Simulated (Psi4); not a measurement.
# NaF (SMILES [F][Na]): BP86/6-311+G(d,p) (sweep point 8)

What is the vertical ionisation energy of NaF at BP86/6-311+G** (sweep point 8)? 

Program for the calculation: Psi4 1.11.

## Step 1: The structure to begin with

NaF has 2 atoms, charge 0, and is taken as a singlet. As SMILES, `[F][Na]`. The shape is that of a PBE0-D4/def2-TZVP optimisation.

Bond lengths: F1–Na2 1.922 Å.

## Step 2: The energy at BP86/6-311+G(d,p) (sweep point 8)

calc.inp

```
memory 1600 mb

molecule m {
  F     -0.804100     0.240100    -0.422400
  Na     0.833600    -0.300300     0.426500
  symmetry c1
}

set {
  puream true
  scf_type pk
  dft_radial_points 99
  dft_spherical_points 590
}

result, w = energy('bp86/6-311+G**', return_wfn=True)
```

Launch:

```
$ psi4 calc.inp calc.out -n 1
```

calc.out:

```text
[...]
  Running in c1 symmetry.
[...]
  Nuclear repulsion =   27.254943605581587
[...]
  Multiplicity = 1
[...]
  Nalpha       = 10
  Nbeta        = 10
[...]
    Number of basis functions: 52
[...]
   @RKS iter   1:  -262.01913316942967   -2.43500e-01   1.44139e-02 DIIS/ADIIS
[...]
   @RKS iter   9:  -262.21182653924035   -1.62237e-09   9.05176e-07 DIIS
[...]
    Orbital Energies [Eh]
    ---------------------
    Doubly Occupied:
       1A    -37.948511     2A    -24.078543     3A     -2.072161
       4A     -1.053375     5A     -1.053375     6A     -1.051980
       7A     -0.858977     8A     -0.195562     9A     -0.187547
      10A     -0.187547
[...]
  @RKS Final Energy:  -262.21182653924035
   => Energetics <=
    Nuclear Repulsion Energy =             27.2549436055815875
    One-Electron Energy =                -423.7119504936197245
    Two-Electron Energy =                 159.2462739607072422
    DFT Exchange-Correlation Energy =     -25.0010936119095071
    Empirical Dispersion Energy =           0.0000000000000000
    VV10 Nonlocal Energy =                  0.0000000000000000
    Total Energy =                       -262.2118265392403487
[...]
 Multipole Moments:
 ------------------------------------------------------------------------------------
     Multipole            Electronic (a.u.)      Nuclear  (a.u.)        Total (a.u.)
 ------------------------------------------------------------------------------------
 L = 1.  Multiply by 2.5417464519 to convert [e a0] to [Debye]
 Dipole X            :         -0.0000000           -0.0000000           -0.0000000
 Dipole Y            :          0.0000000            0.0000000            0.0000000
 Dipole Z            :          2.9655327            0.1794646            3.1449973
 Magnitude           :                                                    3.1449973
[...]
```

Wall time 3.3 s (1 thread of Intel Xeon Platinum 8375C at 2.90GHz (Ice Lake), shared host); peak memory 0.36 GiB.

## Step 3: The doublet cation at the same level

job.inp

```
memory 1600 MB

molecule {
  1 2
  F     -0.804100     0.240100    -0.422400
  Na     0.833600    -0.300300     0.426500
  symmetry c1
}

set basis 6-311+G**
set reference uks
set puream true
set scf_type pk
set dft_radial_points 99
set dft_spherical_points 590
set maxiter 150

energy_value, wavefunction = energy("bp86", return_wfn=True)
```

Launch:

```
$ psi4 -n 1 job.inp job.out
```

job.out:

```text
[...]
  Running in c1 symmetry.
[...]
  Nuclear repulsion =   27.254943605581587
[...]
  Multiplicity = 2
[...]
  Nalpha       = 10
  Nbeta        = 9
[...]
    Number of basis functions: 52
[...]
   @UKS iter   1:  -261.81484633273448   -3.92132e-02   3.13951e-03 ADIIS/DIIS
[...]
   @UKS iter   7:  -261.82081086126658    2.60990e-08   2.07229e-07 DIIS
[...]
   @S^2 Observed:                7.509568354E-01
[...]
    Orbital Energies [Eh]
    ---------------------
    Alpha Occupied:
       1A    -38.217596     2A    -24.638954     3A     -2.339905
       4A     -1.403758     5A     -1.319953     6A     -1.319285
       7A     -1.312302     8A     -0.758170     9A     -0.678346
      10A     -0.670523
    Alpha Virtual:
      11A     -0.241529    12A     -0.152160    13A     -0.149305
      14A     -0.141176    15A     -0.085792    16A     -0.061152
      17A     -0.060517    18A     -0.060012    19A     -0.029241
      20A     -0.023974    21A     -0.023333    22A     -0.022012
      23A      0.019792    24A      0.030971    25A      0.039575
[...]
  @UKS Final Energy:  -261.82081086126658
   => Energetics <=
    Nuclear Repulsion Energy =             27.2549436055815875
    One-Electron Energy =                -416.1176948509013300
    Two-Electron Energy =                 151.7239071733527851
    DFT Exchange-Correlation Energy =     -24.6819667892996542
    Empirical Dispersion Energy =           0.0000000000000000
    VV10 Nonlocal Energy =                  0.0000000000000000
    Total Energy =                       -261.8208108612665796
[...]
 Multipole Moments:
 ------------------------------------------------------------------------------------
     Multipole            Electronic (a.u.)      Nuclear  (a.u.)        Total (a.u.)
 ------------------------------------------------------------------------------------
 L = 1.  Multiply by 2.5417464519 to convert [e a0] to [Debye]
 Dipole X            :         -0.0000000           -0.0000000           -0.0000000
 Dipole Y            :          0.0000000            0.0000000            0.0000000
 Dipole Z            :          1.3327511            0.1794646            1.5122156
 Magnitude           :                                                    1.5122156
[...]
```

Wall time 3.3 s (1 thread of Intel Xeon Platinum 8375C at 2.90GHz (Ice Lake), shared host); peak memory 0.36 GiB.

## Step 4: Outcome

At BP86/6-311+G** (sweep point 8):

| quantity | value |
| --- | --- |
| singlet NaF: total energy | -262.21183 Eh |
| singlet NaF: dipole moment | 7.99 D |
| singlet NaF: HOMO energy | -5.10 eV |
| singlet NaF: LUMO energy | -1.78 eV |
| singlet NaF: HOMO–LUMO gap | 3.32 eV |
| doublet cation: total energy | -261.82081 Eh |
| doublet cation: HOMO energy (highest over α and β) | -17.49 eV |
| doublet cation: LUMO energy (lowest over α and β) | -16.55 eV |
| doublet cation: ⟨S²⟩ | 0.751 |
| vertical ionisation energy (to the doublet cation) | 10.640 eV |

What this shows: Removing an electron at fixed nuclei costs 10.64 eV (1027 kJ/mol). −ε(HOMO) before ionisation, 5.10 eV, is 5.54 eV below this ionisation energy.
